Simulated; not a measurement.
Input file:

```yaml
crystal:
  periodic: [false, false, false]
  atoms:
    - {symbol: S, position_ang: [0.000000, -0.078107, -0.024097]}
    - {symbol: H, position_ang: [0.000000, 0.851044, -0.991299]}
    - {symbol: H, position_ang: [0.000000, 1.633742, 1.757872]}
basis:
  gaussian: {orbitals: 6-31G}
magnetization: {spin_polarized: false}
hamiltonian: {xc: {name: B3LYP}}
correlation: {method: sc_nevpt2, electrons: outside_noble_gas, diis_vectors: 1}
output: {forces: true}
```

```sh
$ dft run in.yaml --threads 1 --pin off --events-out ev --progress --plain --max-ram 2393MiB
```

Task: How does this run end?

Result: Refused. The settings were drawn as a stress test.
```
Error: "diis_vectors" apply only to coupled cluster; leave them out
```

Run time: the CCSD(T)/6-31G run behind this (3 atoms in its input) lasted 0.03 s of wall time on one thread of Arm Neoverse V1. The host was shared with other jobs. The program was a development build.
